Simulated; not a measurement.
The input, for the program:

```yaml
crystal:
  periodic: [false, false, false]
  atoms:
    - {symbol: N, position_ang: [0.000000, 0.000000, 0.009233]}
    - {symbol: Mg, position_ang: [0.000000, 0.000000, -1.872467]}
    - {symbol: H, position_ang: [0.000000, 0.000000, 1.863233]}
basis:
  gaussian: {orbitals: 6-31G}
magnetization: {spin_polarized: true, initial_magnetization: 2}
correlation: {method: ccsdt_q_b, electrons: all, diis_vectors: 2}
output: {forces: true}
```

```sh
$ dft run in.yaml --threads 1 --pin off --events-out ev --progress --plain --max-ram 2393MiB
```

Log:

```
504 factors; integrals over basis functions are off by at most 1.7e-7 eV
mean field evaluation 1: about -6919.2828 eV, gradient 1.7e1 eV
mean field evaluation 2: about -6919.3305 eV, gradient 1.7e1 eV
mean field evaluation 4: about -6921.8002 eV, gradient 2.5e0 eV
mean field evaluation 8: about -6922.1352 eV, gradient 5.1e-1 eV
mean field evaluation 16: about -6922.8164 eV, gradient 2.6e-6 eV
mean field evaluation 32: about -6923.3568 eV, gradient 2.6e-2 eV
mean field evaluation 64: about -6923.3799 eV, gradient 4.5e-4 eV
mean field evaluation 96: about -6922.1380 eV, gradient 1.2e-2 eV
mean field evaluation 128: about -6922.7500 eV, gradient 6.2e-2 eV
mean field evaluation 160: about -6921.6785 eV, gradient 4.4e0 eV
...
mean field evaluation 1760: about -6918.7739 eV, gradient 1.9e0 eV
mean field evaluation 1792: about -6923.2203 eV, gradient 7.8e-1 eV
mean field evaluation 1824: about -6918.9505 eV, gradient 4.6e0 eV
mean field evaluation 1856: about -6922.8164 eV, gradient 5.8e-4 eV
mean field evaluation 1888: about -6920.4718 eV, gradient 3.0e-2 eV
mean field evaluation 1920: about -6914.9516 eV, gradient 7.8e0 eV
mean field evaluation 1952: about -6920.6657 eV, gradient 4.6e-1 eV
mean field evaluation 1984: about -6919.7520 eV, gradient 1.5e0 eV
mean field evaluation 2016: about -6919.4992 eV, gradient 1.3e0 eV
mean field evaluation 2048: about -6920.6693 eV, gradient 4.2e-4 eV
mean field -6923.42246879 eV, -254.4310828636 hartree, gradient 1.7e-6 eV, S^2 2.977698; 27 other end points of the search recorded, 0 dependent functions left out
determinant -6923.42246879 eV, -254.4310828636 hartree, with singles and doubles -6925.71942927 eV, -254.5154946043 hartree
determinant -6923.37994532 eV, -254.4295201549 hartree, with singles and doubles -6926.04830230 eV, -254.5275804654 hartree
determinant -6923.37980186 eV, -254.4295148830 hartree, with singles and doubles -6926.09007150 eV, -254.5291154552 hartree
determinant -6923.35679661 eV, -254.4286694557 hartree, with singles and doubles -6925.79689980 eV, -254.5183415938 hartree
determinant -6922.81637621 eV, -254.4088093723 hartree, with singles and doubles -6926.08016822 eV, -254.5287515165 hartree
determinant -6922.53387258 eV, -254.3984275555 hartree, with singles and doubles -6924.89674900 eV, -254.4852616621 hartree
determinant -6922.31863949 eV, -254.3905178852 hartree, with singles and doubles -6924.77792626 eV, -254.4808950071 hartree
determinant -6922.14384914 eV, -254.3840944582 hartree, with singles and doubles -6925.66297905 eV, -254.5134200970 hartree
determinant -6922.13795841 eV, -254.3838779778 hartree, with singles and doubles -6926.28492890 eV, -254.5362763324 hartree
determinant -6921.14124635 eV, -254.3472494853 hartree, with singles and doubles -6925.63656301 eV, -254.5124493254 hartree
determinant -6921.12216445 eV, -254.3465482386 hartree, with singles and doubles -6923.40102269 eV, -254.4302947342 hartree
determinant -6920.96676070 eV, -254.3408372560 hartree, with singles and doubles -6923.87813704 eV, -254.4478283631 hartree
determinant -6920.66925417 eV, -254.3299040927 hartree, with singles and doubles -6923.43987445 eV, -254.4317225101 hartree
determinant -6920.47187972 eV, -254.3226507153 hartree, with singles and doubles -6922.52710284 eV, -254.3981787721 hartree
determinant -6919.30902880 eV, -254.2799167324 hartree, with singles and doubles -6922.60844544 eV, -254.4011680575 hartree
determinant -6923.42246879 eV, -254.4310828636 hartree, with singles and doubles -6925.77854975 eV, -254.5176672421 hartree
determinant -6923.37994532 eV, -254.4295201549 hartree, with singles and doubles -6926.28220663 eV, -254.5361762909 hartree
determinant -6923.37980186 eV, -254.4295148830 hartree, with singles and doubles -6926.28382615 eV, -254.5362358072 hartree
determinant -6923.35679661 eV, -254.4286694557 hartree, with singles and doubles -6925.84145009 eV, -254.5199787869 hartree
determinant -6922.81637621 eV, -254.4088093723 hartree, with singles and doubles -6926.29093144 eV, -254.5364969219 hartree
determinant -6922.13795841 eV, -254.3838779778 hartree, with singles and doubles -6926.30327417 eV, -254.5369505088 hartree
reference -6922.13795841 eV, -254.3838779778 hartree; 11, 9 occupied and 13, 15 virtual orbitals, 504 factors
Error: the run needs more than the 2.33 GiB of memory given, because the steps of its equations don't fit beside its arrays
refused for memory
```

The run gave no result to rely on (out of memory).

Ran on 1 thread of Arm Neoverse V1, shared host: 50 s wall, 0.83 GiB peak host memory.
